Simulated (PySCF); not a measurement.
**Nonlinear optical response: `C=C[C@H](O)CC`, C$_{5}$H$_{10}$O**

Geometry:
```tsv
atom	x (Å)	y (Å)	z (Å)
C1	-1.752	-1.114	-1.113
C2	-0.840	-0.142	-1.152
C3	-0.244	0.530	0.050
O4	-0.436	1.927	-0.023
C5	1.258	0.301	0.158
C6	1.643	-1.142	0.426
H7	-2.129	-1.501	-0.160
H8	-2.152	-1.566	-2.024
H9	-0.476	0.237	-2.116
H10	-0.725	0.112	0.960
H11	-1.378	2.086	-0.144
H12	1.726	0.666	-0.772
H13	1.623	0.960	0.963
H14	2.735	-1.254	0.497
H15	1.288	-1.810	-0.374
H16	1.211	-1.504	1.373
```

The calculation used PySCF 2.14.0, quadratic response CAM-B3LYP/def2-TZVPD first hyperpolarisability, Taylor convention, gas phase. Geometry: PBE0-D3(BJ)/def2-SVP.

Problem. Give β for the processes computed.

Solution. In au, Taylor convention; the vector part is βᵢ = ⅓ Σⱼ (βᵢⱼⱼ + βⱼᵢⱼ + βⱼⱼᵢ); β∥ is 3/5 of the vector part along the dipole, the dipole points from − to +:
| process | λ (nm) | β vector norm | β∥ | β HRS | depolarisation ratio |
| --- | --- | --- | --- | --- | --- |
| static β(0;0,0) | ∞ | 74.1 | -43.2 | 28.1 | 7.23 |
| second harmonic β(−2ω;ω,ω) | 1907 | 76.5 | -44.6 | 29.0 | 7.28 |
| Pockels β(−ω;ω,0) | 1907 | 74.9 | -43.7 | – | – |
| second harmonic β(−2ω;ω,ω) | 1064 | 82.6 | -47.9 | 31.3 | 7.40 |
| Pockels β(−ω;ω,0) | 1064 | 76.7 | -44.7 | – | – |

Problem. Which lowest excitations, dipole and polarisabilities go with it?

Solution. S1 6.75 eV (f = 0.058); S2 7.01 eV (f = 0.066); S3 7.31 eV (f = 0.111); dipole 1.41 D; isotropic α 69.1 au static, 69.3 au at 1907 nm, 69.7 au at 1064 nm, 69.9 au at 953.5 nm, 71.6 au at 532 nm.

Time and hardware: the PySCF run behind this (16 atoms in its input) took 64 s of wall time on one thread of Intel Xeon Platinum 8488C, with a peak memory of 1.2 GiB. The host was shared with other jobs.
